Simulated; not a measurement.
C3H5FO can be A, `C=CC(O)F`, or B, `FC1CCO1`.

Calculated with an electronic-structure code (gas phase, PBE0-D4/def2-TZVP geometries, no zero-point term in ΔE). CBS: MP2 limit from def2 TZ/QZ plus the TZ coupled-cluster correction, frozen cores. Functionals use def2-TZVPP. One conformer a species, not always the lowest.

Task: Which is lower in electronic energy at CCSD(T)/CBS, and by how much? (An estimate is asked.)

Result: The calculation gave: A, by 9.1 kcal/mol.

Task: Give E(B) − E(A) in kcal/mol with ωB97M-V, B2PLYP, PBE-D4, CCSD(T)/def2-TZVPP, HF/def2-TZVPP, MP2/def2-TZVPP, r2SCAN-D4. (An estimate is asked.)

Result: The calculation gave: ωB97M-V 7.2, B2PLYP 9.3, PBE-D4 6.2, CCSD(T)/def2-TZVPP 8.4, HF/def2-TZVPP 10.0, MP2/def2-TZVPP 7.8, r2SCAN-D4 7.6. None reverses the order clearly.

Largest T1 diagnostic: 0.012.

In def2-TZVPP, CCSD(T) changes the Hartree–Fock value by −1.6 kcal/mol (the triples alone add +0.3 kcal/mol) and MP2 changes it by −2.2 kcal/mol. From PBE to PBE0 (25 % exact exchange), in def2-TZVPP and without D4, E(B) − E(A) moves by −1.0 kcal/mol.

Wall-clock times of runs on species here (10 atoms): PBE0-D4/def2-TZVPP single point (2 runs), 1.6 to 2 s each; CCSD(T)/def2-TZVPP single point (2 runs), 85 s to 1.8 min each. They ran on 4 threads of Arm Neoverse V1 or Arm Neoverse V2. The hosts were shared with other jobs. The program was a development build.
